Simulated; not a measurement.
BiOI (P4/nmm, No. 129) was calculated with PBE (plane waves, PAW).

Settings: plane-wave cutoff 520 eV, 8×8×4 k mesh (along the axes of the cell as run), Fermi–Dirac smearing 0.01 eV, scalar-relativistic PAW data made under PBE.

Cell (measured lattice):

```
CELL_PARAMETERS angstrom
      3.99399     0.00000     0.00000
      0.00000     3.99399     0.00000
      0.00000     0.00000     9.15486
ATOMIC_POSITIONS crystal
  Bi 0.50000 0.00000 0.13358
  Bi 0.00000 0.50000 0.86642
  O  0.50000 0.50000 0.00000
  O  0.00000 0.00000 0.00000
  I  0.50000 0.00000 0.66586
  I  0.00000 0.50000 0.33414
```

Problem. Estimate the band gap, smallest direct gap on the k points sampled and Γ–Γ gap that the calculation returns.

Solution. 
* **band gap**: 1.58 eV
* **smallest direct gap on the k points sampled**: 1.85 eV
* **Γ–Γ gap**: 2.15 eV

Note: cell and atoms aren't relaxed at this level (largest force component 0.26 eV/Å, pressure 2.8 GPa).

Spin–orbit coupling is not included; with these elements it can move the gap by several tenths of an eV or more.

Static lattice: no zero-point or thermal effects.

It cost very roughly 60 core-seconds of CPU time.
